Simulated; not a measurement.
One 216-atom cell of rutile TiO2 (1×1×1 k mesh) on different hardware, wall time of one geometry. The machine ran nothing else. Each time is one whole self-consistent calculation from the program's own starting density, with atoms slightly displaced so that no symmetry helps. Each time rests on 1 run. Runs that were refused, crashed, met a hardware fault or gave a value with a known fault, GW or RPA on cards, and runs at one k point on several cards are not listed.

```tsv
level	1 x GB200 with 34 host threads	1 x GB300 with 34 host threads	94 threads on AMD EPYC 9R45
HSE06	18.9 s	39.6 s	2.5 min
PBE0	17.8 s	37.4 s	2.3 min
```

Cutoffs: HSE06 420 eV, PBE0 420 eV.

SCF iterations: HSE06 27/27/27, PBE0 26/26/26. Levels and machines are shown where every run ended and took over 10 s.

Small jobs can leave large machines partly idle; times within a tenth of each other aren't ordered.
